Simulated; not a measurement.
C₆, relaxed as a singlet with RKS PBE0-D4/def2-SVP, starting from the GFN1-xTB geometry. Force threshold 0.02 eV/Å.

The structure comes from a short search, and lower isomers may exist.

Start:

```xyz
6

C    -0.419    1.076    0.638
C    -1.055    0.657   -0.438
C     0.419   -1.076   -0.638
C     1.056   -0.657    0.438
C    -0.637   -0.418   -1.076
C     0.636    0.418    1.076
```

```json
{"step": "1", "energy (eV)": "-6198.4313", "largest force component (eV/Å)": "0.637", "SCF passes": "28"}
{"step": "2", "energy (eV)": "-6198.4488", "largest force component (eV/Å)": "0.117", "SCF passes": "33"}
{"step": "3", "energy (eV)": "-6198.4494", "largest force component (eV/Å)": "0.012", "SCF passes": "27"}
{"step": "4", "energy (eV)": "-6198.4494", "largest force component (eV/Å)": "0.011", "SCF passes": "22"}
{"step": "5", "energy (eV)": "-6198.4494", "largest force component (eV/Å)": "0.012", "SCF passes": "22"}
{"step": "6", "energy (eV)": "-6198.4494", "largest force component (eV/Å)": "0.026", "SCF passes": "27"}
{"step": "7", "energy (eV)": "-6198.4498", "largest force component (eV/Å)": "0.061", "SCF passes": "28"}
{"step": "8", "energy (eV)": "-6198.4511", "largest force component (eV/Å)": "0.118", "SCF passes": "33"}
{"step": "9", "energy (eV)": "-6198.4563", "largest force component (eV/Å)": "0.226", "SCF passes": "34"}
{"step": "10", "energy (eV)": "-6198.4861", "largest force component (eV/Å)": "0.553", "SCF passes": "34"}
{"step": "11", "energy (eV)": "-6198.7613", "largest force component (eV/Å)": "1.069", "SCF passes": "38"}
{"step": "12", "energy (eV)": "-6199.2013", "largest force component (eV/Å)": "0.785", "SCF passes": "35"}
{"step": "13", "energy (eV)": "-6199.2263", "largest force component (eV/Å)": "0.219", "SCF passes": "33"}
{"step": "14", "energy (eV)": "-6199.2288", "largest force component (eV/Å)": "0.010", "SCF passes": "31"}
```

Force components are those of the run's own axes.

End:

```xyz
6

C    -0.469    1.203    0.714
C    -0.875    0.545   -0.363
C     0.347   -0.891   -0.529
C     1.181   -0.735    0.490
C    -0.713   -0.468   -1.204
C     0.528    0.347    0.892
```

By distances, no bond broke or formed. The bond that changes most is C1–C2, from 1.32 to 1.33 Å (atoms count from 1).

The force fell under the threshold at step 3, but the optimiser went on and released 0.779 eV more. No frequencies were taken in this run, so the end may be a saddle point.

Run time 24 s (2 threads of Arm Neoverse V1 on a shared host).
